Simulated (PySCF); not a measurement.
# BN (SMILES B#N) at UMP2/STO-3G

Aim: the energy change on altering one bond length of BN at UMP2/STO-3G, from 2 runs. The job is set up through a Python script.

Program for the calculation: PySCF 2.14.0.

13 further runs of the same task are left out: 4 that didn't finish, 9 set aside as unsound or not needed.

### Step 1. Starting point

BN has 2 atoms, charge 0, and is taken as a triplet. As SMILES, `B#N`. The shape is that of a GFN2-xTB optimisation.

Bond lengths: B1–N2 1.268 Å.

### Step 2. A single-point energy at UMP2/STO-3G

input.py reads:

```python
from pyscf import gto, scf, mp

molecule = gto.Mole()
molecule.atom = '''
B        0.000000       0.000000       0.000000
N        0.000000       0.000000       1.268430
'''
molecule.verbose = 4
molecule.basis = 'sto-3g'
molecule.max_memory = 1860
molecule.spin = 2
molecule.build()

mf = scf.UHF(molecule)
mf.conv_tol = 1e-10
mf.kernel()
if not mf.converged:
    mf = mf.newton().run(mf.mo_coeff, mf.mo_occ)

pt = mp.MP2(mf, frozen=2).run()
energy = pt.e_tot
print('E = %.10f Eh' % energy)
```

The run is started by

```bash
$ OMP_NUM_THREADS=1 python input.py
```

Output:

```text
PySCF version 2.14.0

[INPUT] num. atoms = 2
[INPUT] num. electrons = 12
[INPUT] charge = 0
[INPUT] spin (= nelec alpha-beta = 2S) = 2
[INPUT] symmetry False subgroup None
[INPUT] Mole.unit = angstrom
[INPUT] Symbol           X                Y                Z      unit          X                Y                Z       unit  Magmom
[INPUT]  1 B      0.000000000000   0.000000000000   0.000000000000 AA    0.000000000000   0.000000000000   0.000000000000 Bohr   0.0
[INPUT]  2 N      0.000000000000   0.000000000000   1.268430000000 AA    0.000000000000   0.000000000000   2.396985308182 Bohr   0.0

nuclear repulsion = 14.6016748123271
number of shells = 6
number of NR pGTOs = 30
number of NR cGTOs = 10
basis = sto-3g
ecp = {}

******** <class 'pyscf.scf.uhf.UHF'> ********
method = UHF
initial guess = minao
damping factor = 0
level_shift factor = 0
DIIS = <class 'pyscf.scf.diis.CDIIS'>
diis_start_cycle = 1
diis_space = 8
diis_damp = 0
SCF conv_tol = 1e-10
SCF conv_tol_grad = None
SCF max_cycles = 50
direct_scf = True
direct_scf_tol = 1e-13
number electrons alpha = 7  beta = 5
Set gradient conv threshold to 1e-05
init E= -77.9169600582496
[... the frontier-level lines of each cycle are left out ...]



cycle= 1 E= -77.8826645866286  delta_E= 0.0343  |g|= 0.213  |ddm|=  1.6
cycle= 2 E= -77.9121760384742  delta_E= -0.0295  |g|= 0.128  |ddm|= 0.473
cycle= 3 E= -77.9271137721209  delta_E= -0.0149  |g|= 0.0464  |ddm|= 0.204
cycle= 4 E= -77.9339852230432  delta_E= -0.00687  |g|= 0.0294  |ddm|= 0.165
cycle= 5 E= -77.9390824510999  delta_E= -0.0051  |g|= 0.0157  |ddm|= 0.23
cycle= 6 E= -77.9398962706786  delta_E= -0.000814  |g|= 0.0114  |ddm|= 0.0624
cycle= 7 E= -77.9406887499659  delta_E= -0.000792  |g|= 0.00874  |ddm|= 0.0638
cycle= 8 E= -77.9417117652133  delta_E= -0.00102  |g|= 0.00431  |ddm|= 0.143
cycle= 9 E= -77.9417567920752  delta_E= -4.5e-05  |g|= 0.00278  |ddm|= 0.0134
cycle= 10 E= -77.9418032633824  delta_E= -4.65e-05  |g|= 0.00241  |ddm|= 0.0559
cycle= 11 E= -77.9418126166311  delta_E= -9.35e-06  |g|= 0.00165  |ddm|= 0.0353
cycle= 12 E= -77.9418246980745  delta_E= -1.21e-05  |g|= 0.000146  |ddm|= 0.0183
cycle= 13 E= -77.9418247764036  delta_E= -7.83e-08  |g|= 3.19e-05  |ddm|= 0.000971
cycle= 14 E= -77.9418247804596  delta_E= -4.06e-09  |g|= 2.32e-05  |ddm|= 0.000635
cycle= 15 E= -77.9418247830394  delta_E= -2.58e-09  |g|= 3.16e-06  |ddm|= 0.000274
cycle= 16 E= -77.9418247830798  delta_E= -4.05e-11  |g|= 2.81e-07  |ddm|= 2.91e-05
Extra cycle  E= -77.9418247830799  delta_E= -1.14e-13  |g|= 1.51e-07  |ddm|= 5.31e-07
converged SCF energy = -77.9418247830799  <S^2> = 2.0846514  2S+1 = 3.0559132

******** <class 'pyscf.mp.ump2.UMP2'> ********
nocc = (np.int64(5), np.int64(3)), nmo = (8, 8)
frozen orbitals 2
E(UMP2) = -78.0157368054978  E_corr = -0.0739120224178717
E(SCS-UMP2) = -78.012776110444  E_corr = -0.070951327364009
E_corr(same-spin) = -0.0204728071585811
E_corr(oppo-spin) = -0.0534392152592905
E = -78.0157368055 Eh
```

Wall time 0.63 s (1 thread of Intel Xeon Platinum 8375C at 2.90GHz (Ice Lake), shared host); peak memory 0.12 GiB.

### Step 3. The distorted shape at the same level

input.py reads:

```python
from pyscf import gto, mp

mol = gto.Mole()
mol.atom = 'B 0.000000 0.000000 -0.634170; N 0.000000 0.000000 1.268430'
mol.charge = 0
mol.verbose = 3
mol.spin = 2
mol.basis = 'sto-3g'
mol.max_memory = 1860
mol.build()

myscf = mol.UHF()
myscf.conv_tol = 1e-10
myscf.kernel()
if not myscf.converged:
    myscf = myscf.newton().run(myscf.mo_coeff, myscf.mo_occ)

pt = mp.MP2(myscf, frozen=2).run()
e_tot = pt.e_tot
print('E(%s) = %.9f' % ('MP2', e_tot))
```

The run is started by

```bash
$ OMP_NUM_THREADS=1 python input.py
```

Output:

```text
WARN: HOMO -0.101602848292016 >= LUMO -0.119598705627288

SCF not converged.
SCF energy = -77.8001322009867 after 50 cycles  <S^2> = 2.0371796  2S+1 = 3.0246849
converged SCF energy = -77.8733321446195  <S^2> = 3.0484558  2S+1 = 3.6323303
E(UMP2) = -77.8941713167134  E_corr = -0.0208391720939193
E(SCS-UMP2) = -77.8963183701614  E_corr = -0.022986225541906
E(MP2) = -77.894171317
```

Run time: 0.77 s. Hardware: 1 thread of Intel Xeon Platinum 8375C at 2.90GHz (Ice Lake), shared host; peak memory 0.12 GiB.

### Step 4. Results

At UMP2/STO-3G, 2 core orbitals frozen:

| quantity | value |
| --- | --- |
| first shape: total energy | -78.01574 Eh |
| first shape: dipole moment (Hartree–Fock density) | 2.06 D |
| first shape: HOMO energy (Hartree–Fock orbitals) (highest over α and β) | -9.64 eV |
| first shape: LUMO energy (Hartree–Fock orbitals) (lowest over α and β) | 4.08 eV |
| first shape: correlation energy (2 core orbitals frozen) | -73.9 mEh |
| first shape: ⟨S²⟩ of the reference determinant | 2.085 |
| distorted shape: total energy | -77.89417 Eh |
| distorted shape: dipole moment (Hartree–Fock density) | 0.29 D |
| distorted shape: HOMO energy (Hartree–Fock orbitals) (highest over α and β) | -5.37 eV |
| distorted shape: LUMO energy (Hartree–Fock orbitals) (lowest over α and β) | 5.67 eV |
| distorted shape: correlation energy (2 core orbitals frozen) | -20.8 mEh |
| distorted shape: ⟨S²⟩ of the reference determinant | 3.048 |
| energy change with the B1–N2 bond stretched from 1.268 to 1.903 Å | 3.308 eV |

With the B1–N2 bond stretched from 1.268 to 1.903 Å the energy rises by 3.31 eV (319 kJ/mol). The first shape isn't relaxed at this level, so the change isn't measured from a minimum. The minimal basis adds a large error of its own. ⟨S²⟩ (distorted shape) is 3.05 where a pure triplet has 2.00: the reference is spin-contaminated.
